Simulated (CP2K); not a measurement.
# singlet [Si2NH6]+ at 3 levels

We compute a comparison of 3 runs (B3LYP/6-31G*, PM3, PM6) of singlet [Si2NH6]+. 

The calculation is run with CP2K 2026.2.

4 further runs of the same task are left out: 1 that didn't finish, 3 set aside as unsound or not needed. Runs told in other sessions of the task aren't counted.

## Step 1: The structure to begin with

[Si2NH6]+: 9 atoms, total charge +1, spin state singlet. As SMILES of the parent species, `[SiH2]N[SiH3]`. The coordinates come from a PBE0-D4/def2-TZVP relaxation. This is one conformer, not always the lowest. That shape belongs to the parent species and isn't relaxed for this state.

Bond lengths: Si1–N2 1.730 Å, N2–Si3 1.731 Å, Si1–H4 1.491 Å, Si1–H5 1.494 Å, N2–H6 1.011 Å, Si3–H7 1.488 Å, Si3–H8 1.483 Å, Si3–H9 1.488 Å. Some angles: Si1–N2–Si3 128.1°, Si1–N2–H6 115.1°, Si3–N2–H6 116.2°, N2–Si1–H4 107.7°, N2–Si1–H5 108.7°, N2–Si3–H7 111.1°, N2–Si3–H8 107.0°, N2–Si3–H9 112.0°, H4–Si1–H5 110.7°, H7–Si3–H8 109.8°.

## Step 2: A single-point energy at B3LYP/6-31G(d) (spherical functions) (run 1)

The input, mol.inp:

```
&GLOBAL
  PROJECT_NAME mol
  RUN_TYPE ENERGY
  PRINT_LEVEL MEDIUM
&END

&FORCE_EVAL
  METHOD QS
  &DFT
    BASIS_SET_FILE_NAME ./6_31gs.basis
    POTENTIAL_FILE_NAME POTENTIAL
    CHARGE 1
    &QS
      METHOD GAPW
      EPS_DEFAULT 1.0E-10
    &END
    &MGRID
      CUTOFF 280
      REL_CUTOFF 50
      NGRIDS 4
    &END
    &POISSON
      PERIODIC NONE
      POISSON_SOLVER MULTIPOLE
    &END
    &SCF
      SCF_GUESS ATOMIC
      EPS_SCF 1.0E-07
      MAX_SCF 150
      ADDED_MOS 3
      &DIAGONALIZATION
        ALGORITHM STANDARD
      &END
      &MIXING
        METHOD DIRECT_P_MIXING
        ALPHA 0.4
      &END
    &END
    &XC
      &XC_FUNCTIONAL
        &HYB_GGA_XC_B3LYP
        &END
      &END
      &HF
        FRACTION 0.2
        &SCREENING
          EPS_SCHWARZ 1.0E-10
        &END
        &MEMORY
          MAX_MEMORY 1050
        &END
      &END
    &END
    &PRINT
      &MOMENTS
        PERIODIC F
        REFERENCE COM
        MAX_MOMENT 1
      &END
      &MO ON
        ENERGIES T
        OCCUPATION_NUMBERS T
        NDIGITS 6
        &EACH
          QS_SCF 0
        &END
        ADD_LAST NUMERIC
      &END
      &LOWDIN ON
      &END
      &HIRSHFELD OFF
      &END
      &MO_MOLDEN ON
        NDIGITS 8
      &END
    &END
  &END
  &SUBSYS
    &CELL
      ABC 10.6 10.8 11.4
      PERIODIC NONE
    &END
    &COORD
      Si    -1.200900     0.925300    -0.948400
      N      0.196900     0.625800     0.025200
      Si     0.611700    -0.820500     0.880200
      H     -1.616500    -0.372000    -1.554500
      H     -0.842900     1.913400    -2.010900
      H      0.764100     1.439300     0.222200
      H      1.982600    -1.276500     0.525400
      H     -0.378200    -1.853400     0.488500
      H      0.571600    -0.627700     2.355400
    &END
    &TOPOLOGY
      &CENTER_COORDINATES
      &END
    &END
    &KIND Si
      BASIS_SET 6-31Gs
      POTENTIAL ALL
      LEBEDEV_GRID 194
      RADIAL_GRID 100
    &END
    &KIND N
      BASIS_SET 6-31Gs
      POTENTIAL ALL
      LEBEDEV_GRID 194
      RADIAL_GRID 100
    &END
    &KIND H
      BASIS_SET 6-31Gs
      POTENTIAL ALL
      LEBEDEV_GRID 194
      RADIAL_GRID 100
    &END
  &END
&END
```

Launch:

```
$ OMP_NUM_THREADS=1 cp2k.psmp -i mol.inp -o mol.out
```

What it wrote:

```text
CP2K| version string:                                       CP2K version 2026.2
[...]
 GLOBAL| Method name                                                        CP2K
[...]
 GLOBAL| Run type                                                         ENERGY
[...]
 DFT| Spin restricted Kohn-Sham (RKS) calculation                            RKS
 DFT| Multiplicity                                                             1
[...]
 DFT| Charge                                                                   1
[...]
 FUNCTIONAL| HYB_GGA_XC_B3LYP:
[...]
 QS| Method:                                                                GAPW
[...]
 QS| Density cutoff [a.u.]:                                                140.0
[...]
 QS| Relative density cutoff [a.u.]:                                        25.0
[...]
                             - Atoms:                                          9
[...]
                             - Spherical basis functions:                     62
[...]
 Number of electrons:                                                         40
[...]
     1 P_Mix/Diag. 0.40E+00    2.7     0.49852670      -628.3364443089 -6.28E+02
[...]
    16 DIIS/Diag.  0.17E-06    1.1     0.00000003      -637.0499066194  1.02E-12
  *** SCF run converged in    16 steps ***
[...]
  Overlap energy of the core charge distribution:               0.00000037910819
  Self energy of the core charge distribution:               -307.58323498585605
  Core Hamiltonian energy:                                   -328.28998459031982
  Hartree energy:                                              88.54647789521759
  Exchange-correlation energy:                                -12.92812988572028
  Hartree-Fock Exchange energy:                                -9.83450409752419
[...]
 ENERGY| Total FORCE_EVAL ( QS ) energy [hartree]           -637.049906619433727
[...]
```

Wall time 20 s (1 thread of AMD EPYC 9R45 (Zen 5), shared host); peak memory 0.77 GiB.

## Step 3: A single-point energy at PM3 (run 2)

The input, calc.inp:

```
&GLOBAL
 PROJECT calc
 RUN_TYPE ENERGY
 PRINT_LEVEL MEDIUM
&END GLOBAL

&FORCE_EVAL
 METHOD QUICKSTEP
 &DFT
  CHARGE 1
  ! Quickstep
  &QS
   METHOD PM3
   EPS_DEFAULT 1.0E-10
   &SE
    &COULOMB
     CUTOFF [angstrom] 50
     RC_RANGE [angstrom] 0
    &END COULOMB
    &EXCHANGE
     CUTOFF [angstrom] 50
     RC_RANGE [angstrom] 0
    &END EXCHANGE
   &END SE
  &END QS
  &POISSON
   PERIODIC NONE
   POISSON_SOLVER ANALYTIC
  &END POISSON
  &SCF
   SCF_GUESS ATOMIC
   EPS_SCF 1.0E-07
   MAX_SCF 100
   ADDED_MOS 2
   &DIAGONALIZATION
    ALGORITHM STANDARD
   &END DIAGONALIZATION
   &MIXING
    METHOD DIRECT_P_MIXING
    ALPHA 0.4
   &END MIXING
  &END SCF
  &PRINT
   &MOMENTS
    PERIODIC F
    REFERENCE COM
    MAX_MOMENT 1
   &END MOMENTS
   &MO ON
    ENERGIES T
    OCCUPATION_NUMBERS T
    NDIGITS 6
    &EACH
     QS_SCF 0
    &END EACH
    ADD_LAST NUMERIC
   &END MO
   &HIRSHFELD OFF
   &END HIRSHFELD
  &END PRINT
 &END DFT
 &SUBSYS
  ! box in angstrom
  &CELL
   ABC 11.6 11.8 12.4
   PERIODIC NONE
  &END CELL
  &COORD
   Si    -1.200900     0.925300    -0.948400
   N      0.196900     0.625800     0.025200
   Si     0.611700    -0.820500     0.880200
   H     -1.616500    -0.372000    -1.554500
   H     -0.842900     1.913400    -2.010900
   H      0.764100     1.439300     0.222200
   H      1.982600    -1.276500     0.525400
   H     -0.378200    -1.853400     0.488500
   H      0.571600    -0.627700     2.355400
  &END COORD
  &TOPOLOGY
   &CENTER_COORDINATES
   &END CENTER_COORDINATES
  &END TOPOLOGY
 &END SUBSYS
&END FORCE_EVAL
```

Launch:

```
$ OMP_NUM_THREADS=1 cp2k.psmp calc.inp > calc.out
```

What it wrote:

```text
CP2K| version string:                                       CP2K version 2026.2
[...]
 GLOBAL| Method name                                                        CP2K
[...]
 GLOBAL| Run type                                                         ENERGY
[...]
                             - Atoms:                                          9
[...]
                             - Spherical basis functions:                     18
[...]
 Number of electrons:                                                         18
[...]
     1 P_Mix/Diag. 0.40E+00    0.0     0.80441888       -10.4465566638 -1.04E+01
[...]
    20 DIIS/Diag.  0.44E-07    0.0     0.00000004       -14.4078295389 -9.95E-14
  *** SCF run converged in    20 steps ***
  Core-core repulsion energy [eV]:                            754.86261734420282
  Core Hamiltonian energy [eV]:                              -554.22101596835523
  Two-electron integral energy [eV]:                        -1185.39716299558154
  Electronic energy [eV]:                                   -1146.91959746614589
  Total energy [eV]:                                         -392.05698012194318
  Atomic reference energy [eV]:                               399.48688094346738
  Heat of formation [kcal/mol]:                               171.33759685607063
[...]
 SE_DIPOLE| Moment [Debye]          2.51291763      -3.17833377       1.26012661
 SE_DIPOLE| Derivative [a.u.]       0.00000000       0.00000000       0.00000000
 ENERGY| Total FORCE_EVAL ( QS ) energy [hartree]            -14.407829538867102
[...]
```

Run time: 0.76 s. Hardware: 1 thread of AMD EPYC 9R45 (Zen 5), shared host; peak memory 0.24 GiB.

## Step 4: A single-point energy at PM6 (run 3)

The input, molecule.xyz:

```xyz
9

Si    -1.200900     0.925300    -0.948400
N      0.196900     0.625800     0.025200
Si     0.611700    -0.820500     0.880200
H     -1.616500    -0.372000    -1.554500
H     -0.842900     1.913400    -2.010900
H      0.764100     1.439300     0.222200
H      1.982600    -1.276500     0.525400
H     -0.378200    -1.853400     0.488500
H      0.571600    -0.627700     2.355400
```

The input, gas.inp:

```
&GLOBAL
 PROJECT_NAME gas
 RUN_TYPE ENERGY
 PRINT_LEVEL MEDIUM
&END
&FORCE_EVAL
 METHOD Quickstep
 &DFT
  CHARGE 1
  MULTIPLICITY 1
  &QS
   METHOD PM6
   EPS_DEFAULT 1.0E-10
   &SE
    &COULOMB
     CUTOFF [angstrom] 50
     RC_RANGE [angstrom] 0
    &END
    &EXCHANGE
     CUTOFF [angstrom] 50
     RC_RANGE [angstrom] 0
    &END
   &END
  &END
  &POISSON
   PERIODIC NONE
   POISSON_SOLVER ANALYTIC
  &END
  &SCF
   SCF_GUESS ATOMIC
   EPS_SCF 1.0E-06
   MAX_SCF 80
   ADDED_MOS 4
   &DIAGONALIZATION
    ALGORITHM STANDARD
   &END
   &MIXING
    METHOD DIRECT_P_MIXING
    ALPHA 0.4
   &END
  &END
  &PRINT
   &MOMENTS
    PERIODIC F
    REFERENCE COM
    MAX_MOMENT 1
   &END
   &MO ON
    ENERGIES T
    OCCUPATION_NUMBERS T
    NDIGITS 6
    &EACH
     QS_SCF 0
    &END
    ADD_LAST NUMERIC
   &END
   &HIRSHFELD OFF
   &END
  &END
 &END
 &SUBSYS
  &CELL
   ABC [angstrom] 11.6 11.8 12.4
   PERIODIC NONE
  &END
  &TOPOLOGY
   COORD_FILE_NAME molecule.xyz
   COORD_FILE_FORMAT XYZ
   &CENTER_COORDINATES
   &END
  &END
 &END
&END
```

Launch:

```
$ OMP_NUM_THREADS=1 cp2k.psmp gas.inp > gas.out
```

What it wrote:

```text
CP2K| version string:                                       CP2K version 2026.2
[...]
 GLOBAL| Method name                                                        CP2K
[...]
 GLOBAL| Run type                                                         ENERGY
[...]
                             - Atoms:                                          9
[...]
                             - Spherical basis functions:                     28
[...]
 Number of electrons:                                                         18
[...]
     1 P_Mix/Diag. 0.40E+00    0.0     0.74491744       -10.0427111655 -1.00E+01
[...]
    17 DIIS/Diag.  0.83E-07    0.0     0.00000020       -14.6817866390 -7.78E-12
  *** SCF run converged in    17 steps ***
  Core-core repulsion energy [eV]:                            775.10336280364379
  Core Hamiltonian energy [eV]:                              -599.96980444814278
  Two-electron integral energy [eV]:                        -1149.29058058123587
  Electronic energy [eV]:                                   -1174.61509473876072
  Total energy [eV]:                                         -399.51173193511693
  Atomic reference energy [eV]:                               407.14647894346746
  Heat of formation [kcal/mol]:                               176.06146251983265
[...]
 SE_DIPOLE| Moment [Debye]          4.89480884      -4.60543684       2.17676534
 SE_DIPOLE| Derivative [a.u.]       0.00000000       0.00000000       0.00000000
 ENERGY| Total FORCE_EVAL ( QS ) energy [hartree]            -14.681786639045143
[...]
```

It took 0.78 s on 1 thread of AMD EPYC 9R45 (Zen 5), shared host; peak memory 0.24 GiB.

## Step 5: The series

```
run                               level  scheme  iteration cap  energy (Eh)  HOMO energy (eV)  LUMO energy (eV)  HOMO–LUMO gap (eV)  wall time
  1  B3LYP/6-31G* (spherical functions)    GAPW            150  -637.049907            -13.42             -9.80                3.62       20 s
  2                                 PM3       –            100   -14.407830            -13.99             -6.94                7.05     0.76 s
  3                                 PM6       –             80   -14.681787            -14.30             -6.57                7.72     0.78 s
```

## Step 6: Outcome

```
                quantity           value
     run 3: total energy    -14.68179 Eh
      run 3: HOMO energy       -14.30 eV
      run 3: LUMO energy        -6.57 eV
    run 3: HOMO–LUMO gap         7.72 eV
run 3: heat of formation  176.1 kcal/mol
```

**Reading.** The HOMO–LUMO gap runs from 3.62 eV (B3LYP/6-31G*) to 7.72 eV (PM6). The two ends differ in method and basis and Hamiltonian. Force-field and semi-empirical energies have zeros of their own, so their totals don't compare. All runs together took 22 s, the longest 20 s.
